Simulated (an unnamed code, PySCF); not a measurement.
Species: thallium atom, Tl (charge 0, doublet).

Total electronic energies in hartree. Correlated levels leave the core frozen unless marked. Open shells are spin-unrestricted. No spin-orbit coupling. The frozen core is the preceding noble-gas configuration, with the filled d and f shells of earlier blocks. In def2 rows, elements after Kr have scalar-relativistic effective core potentials. CBS(X,Y): correlation extrapolated as X^-3; Hartree-Fock from the larger set. [CCSD(T)-MP2]/basis is that difference in the basis named.

| level | program | energy (Eh) |
|---|---|---|
| r2SCAN/def2-TZVPD | unnamed code | -172.57821 |
| M06-2X/def2-TZVPD | PySCF | -172.38490 |
| MN15/def2-TZVPD | PySCF | -172.18637 |
| MP2/CBS(def2-TZVPPD,def2-QZVPPD) | unnamed code | -171.5450 |
| SCS-MP2/def2-TZVPP | unnamed code | -171.54458 |
| CCSD(T)/def2-SVP | unnamed code | -171.54502 |
| RI-MP2/CBS(def2-TZVPP,def2-QZVPP)+[CCSD(T)-MP2]/def2-SVP | unnamed code | -171.5551 |
| RI-MP2/CBS(def2-TZVPPD,def2-QZVPPD)+[CCSD(T)-MP2]/def2-SVPD | unnamed code | -171.5552 |
| CCSD(T)/CBS(def2-TZVPPD,def2-QZVPPD) | unnamed code | -171.5533 |

Totals of different functionals don't rank their quality; only differences between species are comparable.

The unnamed code is a quantum-chemistry and plane-wave program.
